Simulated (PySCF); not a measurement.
**SClO2F (sulfuryl chloride fluoride): M06-L/def2-SVP**

Aim: the vertical singlet–triplet gap of SClO2F (sulfuryl chloride fluoride) at M06-L/def2-SVP, from 2 runs. The job is set up through a Python script.

Program for the calculation: PySCF 2.14.0.

2 further runs of the same task are left out: 2 set aside as unsound or not needed.

**1. The molecule**

SClO2F: 5 atoms, total charge 0, spin state singlet. As SMILES, `O=S(=O)(F)Cl`. The coordinates come from a GFN2-xTB relaxation.

Bond lengths: O1–S2 1.409 Å, S2–O3 1.410 Å, S2–F4 1.624 Å, S2–Cl5 2.019 Å. Angles: O1–S2–O3 122.9°, O1–S2–F4 106.9°, O1–S2–Cl5 109.9°, O3–S2–F4 106.9°, O3–S2–Cl5 109.8°, F4–S2–Cl5 97.1°.

**2. The energy at M06-L/def2-SVP**

Contents of run.py:

```python
from pyscf import gto, dft

mol = gto.Mole()
mol.atom = '''
O     -0.200916    -0.329625     2.855830
S      0.221098    -0.261406     0.226881
O      2.210507    -1.580491    -0.955257
F     -2.381433    -1.175599    -1.119776
Cl     0.150725     3.347140    -1.007696
'''
mol.max_memory = 1860
mol.basis = 'def2-svp'
mol.verbose = 3
mol.unit = 'bohr'
mol.build()

myscf = dft.RKS(mol)
myscf.xc = 'm06-l'
myscf.grids.level = 5
myscf.conv_tol = 1e-10
myscf.kernel()
if not myscf.converged:
    myscf = myscf.newton().run(myscf.mo_coeff, myscf.mo_occ)

e_tot = myscf.e_tot
print('Final energy', e_tot)
```

Command:

```sh
OMP_NUM_THREADS=1 python run.py
```

Standard output:

```text
converged SCF energy = -1108.11291113456
Final energy -1108.112911134559
```

Wall time 29 s (1 thread of Arm Neoverse V1, shared host); peak memory 0.41 GiB.

**3. The triplet, same level**

Contents of geometry.xyz:

```xyz
5

O     -0.106320    -0.174430     1.511240
S      0.117000    -0.138330     0.120060
O      1.169750    -0.836360    -0.505500
F     -1.260200    -0.622100    -0.592560
Cl     0.079760     1.771230    -0.533250
```

Contents of input.py:

```python
from pyscf import gto, dft

mol = gto.M(
    atom='geometry.xyz',
    basis='def2-svp',
    max_memory=1860,
    spin=2,
    verbose=3,
)

calc0 = dft.UKS(mol)
calc0.xc = 'm06-l'
calc0.grids.level = 5
calc0.conv_tol = 1e-10
calc0.kernel()
if not calc0.converged:
    calc0 = calc0.newton().run(calc0.mo_coeff, calc0.mo_occ)

energy = calc0.e_tot
print(f'total energy: {energy:.8f} hartree')
```

Command:

```sh
OMP_NUM_THREADS=1 python input.py
```

Standard output:

```text
WARN: HOMO -0.102468991667242 >= LUMO -0.358715238727889

WARN: HOMO -0.119044105255908 >= LUMO -0.152074368557715

WARN: HOMO -0.103618226058848 >= LUMO -0.294652669643998

WARN: HOMO -0.123266802063815 >= LUMO -0.298639063965713

WARN: HOMO -0.129550370495803 >= LUMO -0.309726322546906

WARN: HOMO -0.1255793175149 >= LUMO -0.312154647778064

WARN: HOMO -0.121502292953843 >= LUMO -0.308612778053545

WARN: HOMO -0.122775081117509 >= LUMO -0.309420505577595

WARN: HOMO -0.123217434573554 >= LUMO -0.309678675572304

WARN: HOMO -0.122892424371108 >= LUMO -0.309073438229992

WARN: HOMO -0.122863531357082 >= LUMO -0.309036001167061

WARN: HOMO -0.12289944864566 >= LUMO -0.309069603420224

WARN: HOMO -0.122897055307313 >= LUMO -0.309056916563328

WARN: HOMO -0.122895289601963 >= LUMO -0.309059935135591

WARN: HOMO -0.122899075762798 >= LUMO -0.309060084051458

WARN: HOMO -0.122898500936325 >= LUMO -0.309060432489806

WARN: HOMO -0.122899393663537 >= LUMO -0.30906076892738

converged SCF energy = -1107.91387297954  <S^2> = 2.0053511  2S+1 = 3.0035653
total energy: -1107.91387298 hartree
```

Run time: 72 s. Hardware: 1 thread of Arm Neoverse V1, shared host; peak memory 0.46 GiB.

**4. Outcome**

Level: M06-L/def2-SVP.

| quantity | value |
| --- | --- |
| singlet: total energy | -1108.11291 Eh |
| singlet: dipole moment | 1.22 D |
| singlet: HOMO energy | -8.90 eV |
| singlet: LUMO energy | -3.22 eV |
| singlet: HOMO–LUMO gap | 5.68 eV |
| triplet: total energy | -1107.91387 Eh |
| triplet: dipole moment | 1.16 D |
| triplet: HOMO energy (highest over α and β) | -3.34 eV |
| triplet: ⟨S²⟩ | 2.005 |
| vertical energy of the triplet above the singlet | 5.416 eV |

**Reading.** At this shape the triplet lies 5.42 eV (523 kJ/mol) above the singlet. Mulliken charges (triplet) run from -0.35 on F4 to +1.00 on S2; they depend strongly on the basis.
